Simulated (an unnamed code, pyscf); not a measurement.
silane (SiH₄) + water (H₂O) → silane (SiH₄) + water (H₂O), a four-centre exchange on the singlet surface: H–Si, H–O broken, H–Si, H–O formed. Structures and frequencies: ωB97X-D3(BJ)/def2-SVP in PySCF. Wave-function energies: unnamed code, frozen core, RHF or UHF references. In kJ/mol, from the separated reactants.

Cost: rough CPU time of the saddle's run relative to CCSD(T)/cc-pV(D+d)Z, from one job on a shared machine, with the HF step and its search for lower states.

```json
[
 {"level": "B3LYP-D3(BJ)/def2-TZVP", "barrier": "277.18", "reaction energy": "0.00", "cost": "–"},
 {"level": "ωB97M-D3(BJ)/def2-TZVP", "barrier": "279.79", "reaction energy": "0.00", "cost": "–"},
 {"level": "CCSD(T)/cc-pV(D+d)Z", "barrier": "277.80", "reaction energy": "0.00", "cost": "1"},
 {"level": "CCSDT(Q)/cc-pV(D+d)Z", "barrier": "(withheld)", "reaction energy": "0.00", "cost": "82"},
 {"level": "CCSD(T)/cc-pV(T+d)Z", "barrier": "286.43", "reaction energy": "0.00", "cost": "9"},
 {"level": "CCSD(T)/cc-pV(Q+d)Z", "barrier": "(withheld)", "reaction energy": "0.00", "cost": "–"}
]
```

Q: Some entries are withheld; supply them.

A: 
- CCSDT(Q)/cc-pV(D+d)Z, barrier: 276.33
- CCSD(T)/cc-pV(Q+d)Z, barrier: 292.09

In cc-pV(D+d)Z, going from CCSD(T) to CCSDT(Q) shifts the barrier by -1.47 and the reaction energy by 0.00 kJ/mol. With HF in the quadruple-zeta basis and the correlation energy extrapolated as X⁻³ from X = 3, 4, CCSD(T) gives 292.57 and 0.00; adding the double-zeta shift gives ΔE‡ = 291.10 and ΔE = 0.00 kJ/mol, without core correlation, relativity or geometry relaxation at these levels. The same reactants have a lower exit, to HO–SiH₃ + H₂ (barrier +154.30 kJ/mol at ωB97M-D3(BJ), against +279.79 kJ/mol here). One saddle was located; it need not be the lowest between these sides.
